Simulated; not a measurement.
The input, for the program:

```yaml
crystal:
  periodic: [false, false, false]
  atoms:
    - {symbol: Si, position_ang: [0.000000, 0.000000, 1.249328]}
    - {symbol: Al, position_ang: [0.000000, 0.000000, -1.159384]}
    - {symbol: H, position_ang: [0.000000, 1.405470, -1.888034]}
    - {symbol: H, position_ang: [0.000000, -1.405470, -1.888034]}
basis:
  gaussian: {orbitals: 6-31G}
magnetization: {spin_polarized: false, initial_magnetization: 3}
correlation: {method: ccsd(t), electrons: all}
```

```sh
$ dft run in.yaml --threads 1 --pin off --events-out ev --progress --plain --max-ram 2393MiB
```

What does the program do with this input?

Refused. The input was made wrong on purpose (a method name that the input doesn't accept), so the run isn't a sound calculation of what was asked.
```
Error: YAML parse error: error: line 11 column 23: unknown variant `ccsd(t)`, expected one of mp2, rpa, ccsd, ccsd_t, bccd, bccd_t, ccsdt, ccsdt_q, ccsdt_q_b, ccsdtq, fci, sc_nevpt2, fic_nevpt4_sd, fic_mrcisd_q, fic_mrcisd_q_relaxed
  --> <input>:11:23
   |
 9 |   gaussian: {orbitals: 6-31G}
10 | magnetization: {spin_polarized: false, initial_magnetization: 3}
11 | correlation: {method: ccsd(t), electrons: all}
   |                       ^ unknown variant `ccsd(t)`, expected one of mp2, rpa, ccsd, ccsd_t, bccd, bccd_t, ccsdt, ccsdt_q, ccsdt_q_b, ccsdtq, fci, sc_nevpt2, fic_nevpt4_sd, fic_mrcisd_q, fic_mrcisd_q_relaxed
```

Time and hardware: the CCSD(T)/6-31G run behind this (4 atoms in its input) lasted 0.03 s of wall time on one thread of Arm Neoverse V1. The host was shared with other jobs. The program was a development build.
